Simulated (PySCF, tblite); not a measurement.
## A complex of methyl isocyanide and 2 × ammonia

A gas-phase complex of methyl isocyanide and 2 × ammonia; neutral, singlet. The structure comes from a short search (6 tight-binding starts) and was relaxed by PBE0-D3(BJ)/def2-SVPD; another way of binding may lie lower. No frequency run checks that it is a minimum.

```csv
part,name,SMILES,atoms,charge,multiplicity
1,methyl isocyanide,[C-]#[N+]C,1–6,0,1
2,ammonia,N,7–10,0,1
3,ammonia,N,11–14,0,1
```

```xyz
14

C     0.054   -0.264    0.184
N     0.898    0.423   -0.715
C     1.644    0.990   -1.413
H    -0.259   -1.218   -0.260
H     0.611   -0.447    1.120
H    -0.837    0.343    0.390
N     4.259    1.135    0.627
H     4.533    2.077    0.893
H     3.643    1.226   -0.181
H     5.100    0.665    0.304
N     2.342   -0.450    2.589
H     3.032    0.061    2.026
H     2.749   -1.353    2.820
H     2.235    0.051    3.467
```
(Å; atoms numbered from 1)

```csv
contact,kind (by geometry),distance (Å),angle (°)
H12···N7,hydrogen bond,2.149,172
H5···N11,C–H hydrogen bond,2.271,159
```

Interaction energies are complex less parts, with the parts frozen as they stand in it; counterpoise-corrected, in kcal/mol (PySCF).

(1) How strongly do the parts interact, level by level?

(2) What holds them together? Decompose the wB97M-D3(BJ)/def2-SVPD energy: frozen parts, their antisymmetrised product, then relaxation.

The orbital term holds the superposition error of 2.3 kcal/mol.

The parts were also relaxed and run alone, at the levels used for the complex: shieldings by PBE0/pcSseg-1.

(3) How do these values change when the complex forms?

Results:

(1) 
| level | interaction | superposition error removed |
| --- | --- | --- |
| wB97M-D3(BJ)/def2-SVPD | -10.05 | -2.26 |
| PBE0-D3(BJ)/def2-SVPD | -11.18 | -2.09 |

(2) electrostatic -15.3, Pauli repulsion +14.3, orbital relaxation -8.6, dispersion correction -2.6 kcal/mol, which sum to the value before the counterpoise correction; the Pauli term holds the exchange-correlation of the frozen density too. Of the attraction, 58 % is electrostatic, 32 % is orbital relaxation, 10 % is dispersion correction.

(3) 
| property | alone | in the complex | change |
| --- | --- | --- | --- |
| N11–H12 bond (Å) | 1.016 | 1.027 | +0.011 |
| shielding of H12 (ppm) | 31.64 | 27.16 | -4.47 |
| shielding of N7 (ppm) | 266.6 | 253.4 | -13.2 |
| shielding of H5 (ppm) | 28.19 | 24.78 | -3.41 |
| shielding of N11 (ppm) | 266.6 | 255.1 | -11.5 |

Time and hardware: 4 timed runs behind this (inputs of 14 atoms) took 10 to 45 s of wall time each, on one thread of Arm Neoverse V2. Among them: PBE0/pcSseg-1 NMR shielding in PySCF, 11 s. The hosts were shared with other jobs.
